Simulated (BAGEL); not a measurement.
**Si2H5O (SMILES O[SiH][SiH3]) at ROHF/def2-SVPD (density fitting with qzvpp-jkfit)**

Aim: the vertical doublet–quartet gap of Si2H5O at ROHF/def2-SVPD (density fitting with qzvpp-jkfit), from 2 runs. 

The results are computed with BAGEL 1.2.2.

8 further runs of the same task are left out: 4 that didn't finish, 4 set aside as unsound or not needed.

## Step 1: The system as given

Si2H5O: 8 atoms, total charge 0, spin state doublet. SMILES: `O[SiH][SiH3]`. Geometry: relaxed at PBE0-D4/def2-TZVP. This is one conformer, not always the lowest.

Bond lengths: O1–Si2 1.657 Å, Si2–Si3 2.344 Å, O1–H4 0.959 Å, Si2–H5 1.490 Å, Si3–H6 1.488 Å, Si3–H7 1.491 Å, Si3–H8 1.489 Å. Angles: O1–Si2–Si3 114.2°, O1–Si2–H5 104.7°, Si3–Si2–H5 113.1°, Si2–O1–H4 116.9°, Si2–Si3–H6 108.0°, Si2–Si3–H7 114.5°, Si2–Si3–H8 108.6°, H6–Si3–H7 108.9°, H6–Si3–H8 108.7°, H7–Si3–H8 108.0°.

## Step 2: The energy at ROHF/def2-SVPD (density fitting with qzvpp-jkfit)

calc.json reads:

```json
{ "bagel": [

{
  "title": "molecule",
  "basis": "def2-svpd.json",
  "df_basis": "qzvpp-jkfit",
  "angstrom": "true",
  "geometry": [
    { "atom": "O", "xyz": [      -0.929000,       0.938400,      -1.717100 ] },
    { "atom": "Si", "xyz": [       0.090400,       1.134000,      -0.425000 ] },
    { "atom": "Si", "xyz": [       0.314200,      -0.774200,       0.917600 ] },
    { "atom": "H", "xyz": [      -1.805900,       0.598400,      -1.530300 ] },
    { "atom": "H", "xyz": [       1.378700,       1.582300,      -1.024400 ] },
    { "atom": "H", "xyz": [       1.190000,      -0.426800,       2.069000 ] },
    { "atom": "H", "xyz": [       0.883900,      -1.960400,       0.216700 ] },
    { "atom": "H", "xyz": [      -1.030200,      -1.148700,       1.437600 ] }
  ]
},

{ "title": "rohf", "nopen": 1 },

{ "title": "print", "file": "orbitals.molden", "orbitals": "true" }

]}
```

The basis set def2-SVPD is read from a file made from the Basis Set Exchange's data (not shown).

Command:

```sh
BAGEL_NUM_THREADS=1 BAGEL calc.json > calc.out
```

Log:

```text
* using 1 threads per process

  ===============================================================
  ===============================================================

  *** Geometry ***

  { "atom" : "O", "xyz" : [     -1.755556,      1.773319,     -3.244849 ] },
  { "atom" : "Si", "xyz" : [      0.170831,      2.142949,     -0.803134 ] },
  { "atom" : "Si", "xyz" : [      0.593752,     -1.463026,      1.734013 ] },
  { "atom" : "H", "xyz" : [     -3.412656,      1.130812,     -2.891848 ] },
  { "atom" : "H", "xyz" : [      2.605365,      2.990114,     -1.935835 ] },
  { "atom" : "H", "xyz" : [      2.248774,     -0.806535,      3.909843 ] },
  { "atom" : "H", "xyz" : [      1.670329,     -3.704619,      0.409504 ] },
  { "atom" : "H", "xyz" : [     -1.946796,     -2.170728,      2.716670 ] },

  Number of auxiliary basis functions:      423

  Since a DF basis is specified, we compute 2- and 3-index integrals:
    o Being stored without compression. Storage requirement is 0.042 GB

  Number of basis functions:      111
  Number of electrons      :       41

    * METHOD: MOLECULE                             0.17

  *** Open-shell HF ***

  === Nuclear Repulsion ===
   142.9484794232

      * DIIS with orbital gradients will be used.

  === ROHF iteration (def2-svpd.json) ===
      0       -655.15589170          0.03699308           0.17
      1       -655.27734280          0.03090548           0.17
      2       -655.33873530          0.02034967           0.17
      3       -655.39660765          0.00161934           0.17
      4       -655.39768654          0.00052505           0.17
      5       -655.39795454          0.00021466           0.13
      6       -655.39802353          0.00006100           0.14
      7       -655.39805846          0.00001859           0.17
      8       -655.39806541          0.00000613           0.17
      9       -655.39806710          0.00000233           0.17
     10       -655.39806753          0.00000089           0.17
     11       -655.39806754          0.00000029           0.17
     12       -655.39806757          0.00000012           0.12
     13       -655.39806758          0.00000005           0.16
     14       -655.39806759          0.00000002           0.17
     15       -655.39806759          0.00000001           0.17
    * SCF iteration converged.

    * S^2 (ROHF) is 0.7500

    * Permanent dipole moment:
           (    0.342079,     0.208803,    -0.298286) a.u.

    * METHOD: ROHF                                 2.75

    * METHOD: PRINT                                0.02

  ===============================================================
```

Run time: 3.3 s. Hardware: 1 thread of Arm Neoverse V2, shared host; peak memory 0.13 GiB.

## Step 3: The quartet at the same level

input.json reads:

```json
{ "bagel": [

{
  "title": "molecule",
  "basis": "def2-svpd.json",
  "df_basis": "qzvpp-jkfit",
  "angstrom": true,
  "geometry": [
    { "atom": "O", "xyz": [   -0.929000,    0.938400,   -1.717100 ] },
    { "atom": "Si", "xyz": [    0.090400,    1.134000,   -0.425000 ] },
    { "atom": "Si", "xyz": [    0.314200,   -0.774200,    0.917600 ] },
    { "atom": "H", "xyz": [   -1.805900,    0.598400,   -1.530300 ] },
    { "atom": "H", "xyz": [    1.378700,    1.582300,   -1.024400 ] },
    { "atom": "H", "xyz": [    1.190000,   -0.426800,    2.069000 ] },
    { "atom": "H", "xyz": [    0.883900,   -1.960400,    0.216700 ] },
    { "atom": "H", "xyz": [   -1.030200,   -1.148700,    1.437600 ] }
  ]
},
{
  "title": "rohf",
  "nopen": 3
},
{
  "title": "print",
  "file": "orbitals.molden",
  "orbitals": true
}

]}
```

The basis set def2-SVPD is read from a file made from the Basis Set Exchange's data (not shown).

Command:

```sh
BAGEL_NUM_THREADS=1 BAGEL input.json > input.out
```

Log:

```text
* using 1 threads per process

  ===============================================================
  ===============================================================

  *** Geometry ***

  { "atom" : "O", "xyz" : [     -1.755556,      1.773319,     -3.244849 ] },
  { "atom" : "Si", "xyz" : [      0.170831,      2.142949,     -0.803134 ] },
  { "atom" : "Si", "xyz" : [      0.593752,     -1.463026,      1.734013 ] },
  { "atom" : "H", "xyz" : [     -3.412656,      1.130812,     -2.891848 ] },
  { "atom" : "H", "xyz" : [      2.605365,      2.990114,     -1.935835 ] },
  { "atom" : "H", "xyz" : [      2.248774,     -0.806535,      3.909843 ] },
  { "atom" : "H", "xyz" : [      1.670329,     -3.704619,      0.409504 ] },
  { "atom" : "H", "xyz" : [     -1.946796,     -2.170728,      2.716670 ] },

  Number of auxiliary basis functions:      423

  Since a DF basis is specified, we compute 2- and 3-index integrals:
    o Being stored without compression. Storage requirement is 0.042 GB

  Number of basis functions:      111
  Number of electrons      :       41

    * METHOD: MOLECULE                             0.19

  *** Open-shell HF ***

  === Nuclear Repulsion ===
   142.9484794232

      * DIIS with orbital gradients will be used.

  === ROHF iteration (def2-svpd.json) ===
      0       -654.82701760          0.03915224           0.12
      1       -654.82635429          0.04881916           0.17
      2       -654.91547356          0.03797354           0.17
      3       -655.16008259          0.00341540           0.17
      4       -655.16877884          0.00220021           0.17
      5       -655.17368094          0.00135676           0.17
      6       -655.17667732          0.00054098           0.14
      7       -655.17732670          0.00027605           0.15
      8       -655.17751343          0.00016635           0.17
      9       -655.17760965          0.00010423           0.17
     10       -655.17764148          0.00006911           0.17
     11       -655.17765916          0.00003814           0.17
     12       -655.17766238          0.00002223           0.17
     13       -655.17766417          0.00001150           0.13
     14       -655.17766370          0.00000644           0.17
     15       -655.17766356          0.00000324           0.18
     16       -655.17766353          0.00000180           0.18
     17       -655.17766364          0.00000118           0.18
     18       -655.17766369          0.00000078           0.19
     19       -655.17766371          0.00000050           0.16
     20       -655.17766375          0.00000027           0.16
     21       -655.17766374          0.00000018           0.19
     22       -655.17766375          0.00000009           0.19
     23       -655.17766374          0.00000005           0.18
     24       -655.17766374          0.00000003           0.14
     25       -655.17766374          0.00000002           0.14
     26       -655.17766374          0.00000001           0.18
    * SCF iteration converged.

    * S^2 (ROHF) is 3.7500

    * Permanent dipole moment:
           (    0.100869,     0.451000,    -0.451834) a.u.

    * METHOD: ROHF                                 4.65

    * METHOD: PRINT                                0.02

  ===============================================================
```

It took 5.1 s on 1 thread of Arm Neoverse V2, shared host; peak memory 0.13 GiB.

## Step 4: Results

Level: ROHF/def2-SVPD (density fitting with qzvpp-jkfit).

| quantity | value |
| --- | --- |
| doublet: total energy | -655.39807 Eh |
| doublet: dipole moment | 1.27 D |
| doublet: ⟨S²⟩ | 0.750 |
| quartet: total energy | -655.17766 Eh |
| quartet: dipole moment | 1.64 D |
| quartet: ⟨S²⟩ | 3.750 |
| vertical energy of the quartet above the doublet | 5.997 eV |

At this shape the quartet lies 6.00 eV (579 kJ/mol) above the doublet.
